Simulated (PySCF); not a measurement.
# CH4NO (SMILES CN[O]) at CASSCF(3,5)/cc-pVDZ

Aim: the vertical doublet–quartet gap of CH4NO at CASSCF(3,5)/cc-pVDZ, from 2 runs. Input form: a Python script.

Program for the calculation: PySCF 2.14.0.

1 further run of the same task is left out (set aside as unsound or not needed).

### 1 The structure to begin with

CH4NO has 7 atoms, charge 0, and is taken as a doublet. SMILES: `CN[O]`. Geometry: relaxed at GFN2-xTB.

Bond lengths: C1–N2 1.433 Å, N2–O3 1.274 Å, C1–H4 1.096 Å, C1–H5 1.089 Å, C1–H6 1.091 Å, N2–H7 1.020 Å. Angles: C1–N2–O3 122.3°, C1–N2–H7 117.9°, O3–N2–H7 117.6°, N2–C1–H4 111.4°, N2–C1–H5 108.2°, N2–C1–H6 109.7°, H4–C1–H5 108.8°, H4–C1–H6 108.6°, H5–C1–H6 110.1°.

### 2 The energy at CASSCF(3,5)/cc-pVDZ

job.py reads:

```python
import numpy
from pyscf import gto, scf, mp, mcscf

mol = gto.M(
    atom='''
C      0.614388     0.592920    -0.811524
N     -0.627125    -0.894388     1.080111
O     -2.847118    -1.775473     0.773767
H      0.421976     2.619047    -0.427154
H     -0.254338     0.177219    -2.629252
H      2.620502     0.119242    -0.861148
H      0.071715    -0.838585     2.875199
''',
    max_memory=1860,
    unit='bohr',
    charge=0,
    spin=1,
    verbose=3,
    basis='cc-pvdz',
)

mf = scf.ROHF(mol)
mf.conv_tol = 1e-10
mf.kernel()
if not mf.converged:
    mf = mf.newton().run(mf.mo_coeff, mf.mo_occ)

pt = mp.MP2(scf.addons.convert_to_uhf(mf)).run()
noons, natorbs = mcscf.addons.make_natural_orbitals(pt)
print('natural occupations', numpy.round(noons[:40], 4))
cas = mcscf.CASSCF(mf, 5, 3)
cas.fix_spin_(ss=0.75)
cas.natorb = True
cas.kernel(natorbs)
etot = cas.e_tot
print('Final energy', etot)
```

Command:

```console
$ OMP_NUM_THREADS=1 python job.py
```

The program printed:

```text
converged SCF energy = -169.432408023493
E(UMP2) = -169.918806931526  E_corr = -0.486398908033035
E(SCS-UMP2) = -169.909332434376  E_corr = -0.476924410883587
natural occupations [1.9999e+00 1.9999e+00 1.9998e+00 1.9876e+00 1.9828e+00 1.9766e+00
 1.9732e+00 1.9703e+00 1.9691e+00 1.9621e+00 1.9587e+00 1.9530e+00
 1.0047e+00 3.6300e-02 2.5800e-02 2.0100e-02 1.7600e-02 1.6200e-02
 1.5200e-02 1.2900e-02 1.2600e-02 9.8000e-03 9.4000e-03 8.2000e-03
 7.4000e-03 7.1000e-03 6.7000e-03 6.4000e-03 6.1000e-03 5.3000e-03
 4.1000e-03 3.5000e-03 3.4000e-03 3.1000e-03 2.6000e-03 2.5000e-03
 2.0000e-03 1.9000e-03 1.7000e-03 1.6000e-03]
CASSCF energy = -169.465329496620
CASCI E = -169.465329496620  E(CI) = -4.02632038809492  S^2 = 0.7500000
Final energy -169.4653294966196
```

Wall time 6 s (1 thread of Arm Neoverse V1, shared host); peak memory 0.16 GiB.

### 3 The quartet

job.py reads:

```python
import numpy
from pyscf import gto, scf, mp, mcscf

molecule = gto.Mole()
molecule.atom = '''
C        0.325120       0.313760      -0.429440
N       -0.331860      -0.473290       0.571570
O       -1.506630      -0.939540       0.409460
H        0.223300       1.385940      -0.226040
H       -0.134590       0.093780      -1.391340
H        1.386710       0.063100      -0.455700
H        0.037950      -0.443760       1.521490
'''
molecule.spin = 3
molecule.max_memory = 1860
molecule.charge = 0
molecule.basis = 'cc-pvdz'
molecule.verbose = 4
molecule.build()

mf = molecule.ROHF()
mf.conv_tol = 1e-10
mf.kernel()
if not mf.converged:
    mf = mf.newton().run(mf.mo_coeff, mf.mo_occ)

pt = mp.MP2(scf.addons.convert_to_uhf(mf)).run()
noons, natorbs = mcscf.addons.make_natural_orbitals(pt)
print('natural occupations', numpy.round(noons[:40], 4))
cas = mcscf.CASSCF(mf, 5, 3)
cas.fix_spin_(ss=3.75)
cas.natorb = True
cas.kernel(natorbs)
etot = cas.e_tot
print('E = %.10f Eh' % etot)
```

Command:

```console
$ OMP_NUM_THREADS=1 python job.py
```

The program printed:

```text
PySCF version 2.14.0

[INPUT] num. atoms = 7
[INPUT] num. electrons = 25
[INPUT] charge = 0
[INPUT] spin (= nelec alpha-beta = 2S) = 3
[INPUT] symmetry False subgroup None
[INPUT] Mole.unit = angstrom
[INPUT] Symbol           X                Y                Z      unit          X                Y                Z       unit  Magmom
[INPUT]  1 C      0.325120000000   0.313760000000  -0.429440000000 AA    0.614387757619   0.592920468844  -0.811523986933 Bohr   0.0
[INPUT]  2 N     -0.331860000000  -0.473290000000   0.571570000000 AA   -0.627124511698  -0.894388477495   1.080110761018 Bohr   0.0
[INPUT]  3 O     -1.506630000000  -0.939540000000   0.409460000000 AA   -2.847118071053  -1.775473283074   0.773767258964 Bohr   0.0
[INPUT]  4 H      0.223300000000   1.385940000000  -0.226040000000 AA    0.421975843615   2.619047025080  -0.427153693197 Bohr   0.0
[INPUT]  5 H     -0.134590000000   0.093780000000  -1.391340000000 AA   -0.254338239105   0.177218515962  -2.629251546152 Bohr   0.0
[INPUT]  6 H      1.386710000000   0.063100000000  -0.455700000000 AA    2.620502114196   0.119241718460  -0.861148194964 Bohr   0.0
[INPUT]  7 H      0.037950000000  -0.443760000000   1.521490000000 AA    0.071715106427  -0.838584865037   2.875199401264 Bohr   0.0

nuclear repulsion = 76.7944185021393
number of shells = 27
number of NR pGTOs = 106
number of NR cGTOs = 62
basis = cc-pvdz
ecp = {}

******** <class 'pyscf.scf.rohf.ROHF'> ********
method = ROHF
initial guess = minao
damping factor = 0
level_shift factor = 0
DIIS = <class 'pyscf.scf.diis.CDIIS'>
diis_start_cycle = 1
diis_space = 8
diis_damp = 0
SCF conv_tol = 1e-10
SCF conv_tol_grad = None
SCF max_cycles = 50
direct_scf = True
direct_scf_tol = 1e-13
num. doubly occ = 11  num. singly occ = 3
Set gradient conv threshold to 1e-05
[... 37 lines left out ...]
converged SCF energy = -169.192875709249
[... 37 lines left out ...]
sorting_mo_energy = False
[... 4 lines left out ...]
conv_tol = 1e-08
davidson only = True
linear dependence = 1e-12
level shift = 0.001
max iter space = 12
nroots = 1
pspace_size = 400
spin = None
CASCI E = -169.192820068147  S^2 = 3.7500000
Set conv_tol_grad to 0.000316228
macro iter   1 ( 21 JK    4 micro), CASSCF E = -169.193204780390  dE = -3.84712243e-04  S^2 = 3.7500000
               |grad[o]|=0.00987  |grad[c]|=0.00389  |ddm|=0.00278  |maxRot[o]|=0.297
macro iter   2 ( 21 JK    4 micro), CASSCF E = -169.193687303530  dE = -4.82523140e-04  S^2 = 3.7500000
               |grad[o]|=0.00442  |grad[c]|=0.00511  |ddm|=0.000884  |maxRot[o]|=0.306
macro iter   3 ( 21 JK    4 micro), CASSCF E = -169.193975831563  dE = -2.88528034e-04  S^2 = 3.7500000
               |grad[o]|=0.002  |grad[c]|=0.00347  |ddm|=0.000904  |maxRot[o]|=0.309
macro iter   4 ( 16 JK    4 micro), CASSCF E = -169.194016077702  dE = -4.02461393e-05  S^2 = 3.7500000
               |grad[o]|=0.000789  |grad[c]|=0.000956  |ddm|=0.000805  |maxRot[o]|=0.174
macro iter   5 (  3 JK    1 micro), CASSCF E = -169.194016122148  dE = -4.44452155e-08  S^2 = 3.7500000
               |grad[o]|=5.44e-05  |grad[c]|=0.000142  |ddm|=2.83e-05  |maxRot[o]|=0.00393
1-step CASSCF converged in   5 macro ( 82 JK  17 micro) steps
CASSCF canonicalization
Natural occ [1.00000000e+00 9.99528657e-01 9.99528657e-01 4.71343239e-04
 4.71343239e-04]
Natural orbital (expansion on meta-Lowdin AOs) in CAS space
               #1        #2        #3        #4        #5
0 C 1s          -0.00002  -0.00017   0.00005  -0.00036  -0.00028
0 C 2s           0.02460   0.05755  -0.01133   0.11585   0.08979
0 C 3s           0.00726  -0.00042   0.00334  -0.02374  -0.02177
[... 58 lines of this table left out ...]
6 H 2pz         -0.03644   0.01305  -0.00318   0.04680   0.03434
<CAS-nat-orb|mo-hf>  12     14      -0.99514320
<CAS-nat-orb|mo-hf>  13     12       0.99679682
<CAS-nat-orb|mo-hf>  14     13      -0.99831729
<CAS-nat-orb|mo-hf>  15     34      -0.51320482
<CAS-nat-orb|mo-hf>  16     32      -0.61986334
<CAS-nat-orb|mo-hf>  16     33       0.48826432
CASSCF energy = -169.194016122148
CASCI E = -169.194016122148  E(CI) = -2.27802090727698  S^2 = 3.7500000
E = -169.1940161221 Eh
```

Run time: 4.5 s. Hardware: 1 thread of Arm Neoverse V1, shared host; peak memory 0.16 GiB.

### 4 Summary of results

Level: CASSCF(3,5)/cc-pVDZ.

| quantity | value |
| --- | --- |
| doublet: total energy | -169.46533 Eh |
| doublet: dipole moment (Hartree–Fock density) | 2.85 D |
| quartet: total energy | -169.19402 Eh |
| quartet: dipole moment (Hartree–Fock density) | 4.85 D |
| vertical energy of the quartet above the doublet | 7.383 eV |

What this shows: At this shape the quartet lies 7.38 eV (712 kJ/mol) above the doublet. Mulliken charges (doublet) of the mean-field density run from -0.27 on O3 to +0.12 on H7; they depend strongly on the basis.
